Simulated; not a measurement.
Born–Oppenheimer molecular dynamics of CH8Si2 (11 atoms, charge 0, multiplicity 1). It starts at the highest image of a converged band. Of that band: The profile has 2 maxima (images 3, 7) with wells between them (image 4): this band takes more than one step, which may be the mechanism or a detour left from its start path. A structure lower than the last end lies on the path between it and the top, so the climb from that side starts below the end, which may itself be a saddle point or a shallow side well. Neighbouring images differ by up to 2.0 eV, so the band resolves the path poorly. A vibrational analysis at the climbing image gives one clearly imaginary mode, 1150i cm⁻¹: a first-order saddle point.

The calculation used RKS B3LYP-D4/def2-SVP.

```yaml
ensemble: NVE (velocity Verlet)
time_step: 0.5 fs
steps_asked: 200
starting_velocities_drawn_for: 100 K
seed: 6895
```

First frame:

```xyz
11
Properties=species:S:1:pos:R:3
Si -0.487 0.401 0.331
H 0.632 0.336 1.373
C 1.770 -0.249 0.476
H 1.828 -1.255 0.909
H 1.973 -0.254 -0.600
H 2.446 0.448 0.990
H -0.097 1.412 -0.711
Si -0.868 -1.667 -0.719
H -0.789 -2.745 0.314
H -2.235 -1.692 -1.321
H 0.124 -1.981 -1.795
```

(1) How far do the bonds stretch over the last three quarters of this one trajectory? (Pairs bonded in most of those frames.)

Results:

(1) 
| bond | mean (Å) | spread (Å) | shortest | longest |
| --- | --- | --- | --- | --- |
| Si1–H2 | 1.552 | 0.079 | 1.42 | 1.71 |
| Si1–C3 | 1.989 | 0.191 | 1.69 | 2.31 |
| Si1–H7 | 1.511 | 0.024 | 1.46 | 1.55 |
| Si1–Si8 | 2.374 | 0.037 | 2.33 | 2.44 |
| C3–H4 | 1.107 | 0.008 | 1.09 | 1.13 |
| C3–H5 | 1.113 | 0.017 | 1.09 | 1.15 |
| C3–H6 | 1.109 | 0.018 | 1.07 | 1.14 |
| Si8–H9 | 1.502 | 0.020 | 1.46 | 1.53 |
| Si8–H10 | 1.498 | 0.007 | 1.49 | 1.51 |
| Si8–H11 | 1.503 | 0.029 | 1.45 | 1.56 |

Mean temperature of the second half: 1285 K. The conserved energy stayed within 0.21 meV per atom of its start (net change -0.15 meV per atom), so the integration is sound. The kinetic energy rose, since the run started high on the potential surface and went downhill. A run of 0.1 ps of so small a system gives no equilibrium averages. The orbitals stay closed-shell, which can raise the energy where a bond breaks towards radicals; this wasn't checked here.

The run took 5.9 min on 2 threads of Arm Neoverse V1 (shared host), peak memory 0.17 GiB.
